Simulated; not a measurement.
`C#CCCCC` → `C#CCCC` + `[CH2]` (triplet) at 700 K and 1 bar (formal loss of a carbene).

Program: an electronic-structure code. Geometries: PBE0-D4/def2-TZVP. ΔE: electronic, gas phase. CCSD(T)/CBS adds triple-zeta CCSD(T) − MP2 to the extrapolated MP2 energy (def2 sets, frozen cores). This one scheme is used for every species. Triplets are unrestricted, without spin–orbit coupling. Each species was taken in one conformer, which may not be the lowest.

```
          species  CCSD(T)/CBS energy (Eh)  H − E (kJ/mol)  S (J/(mol·K))
        `C#CCCCC`               -234.27922           466.3          495.9
         `C#CCCC`               -195.01798           374.8          438.9
`[CH2]` (triplet)                -39.09499            70.4          226.8
```

H − E and S are ideal-gas, rigid-rotor, harmonic terms from PBE0-D4/def2-TZVP, for one conformer and one mirror image of each species, with the whole ground term of open shells counted as degenerate. 1 Eh = 2625.50 kJ/mol, R = 8.31446 J/(mol·K).

By hand: ΔE, ΔH, ΔS and ΔG.

ΔE = (-195.01798) + (-39.09499) − (-234.27922) = 0.16625 Eh = 436.5 kJ/mol. Δ(H − E) = 374.8 + 70.4 − 466.3 = -21.1, so ΔH = 415.4 kJ/mol. ΔS = 438.9 + 226.8 − 495.9 = 169.8 J/(mol·K). ΔG = 415.4 − 700 × (169.8)/1000 = 296.5 kJ/mol.

By hand: the equilibrium constant, and the temperature at which ΔG would vanish if ΔH and ΔS stayed fixed.

log₁₀ K = −ΔG/(RT ln 10) = -22.1. ΔG = 0 at ΔH/ΔS = 2446 K.

The number of gas molecules changes by +1, which sets the sign of ΔS. A doubt of 5 kJ/mol in ΔE shifts log₁₀ K by 0.4 here. Other conformers and mirror images would add mixing entropy, several J/(mol·K) or more a flexible species. A triplet takes part, so the spin changes. These are equilibria of isolated gas molecules and say nothing of rates. Largest T1 diagnostic: 0.011 (customary marks: 0.02 for closed shells, 0.045 for open ones).

Wall-clock times of runs on species here (3 to 16 atoms): PBE0-D4/def2-TZVP relaxation (3 runs), 2.4 to 19 s each on 2 to 4 threads, plus one NVIDIA H100 GPU for one of the runs; PBE0-D4/def2-TZVP vibrational analysis (3 runs), 1.9 s to 2.6 min each on 2 to 4 threads, plus one NVIDIA H100 GPU for one of the runs. They ran on AMD EPYC 7R13 or Arm Neoverse V1. The hosts and some GPUs were shared, and the program was a development build.
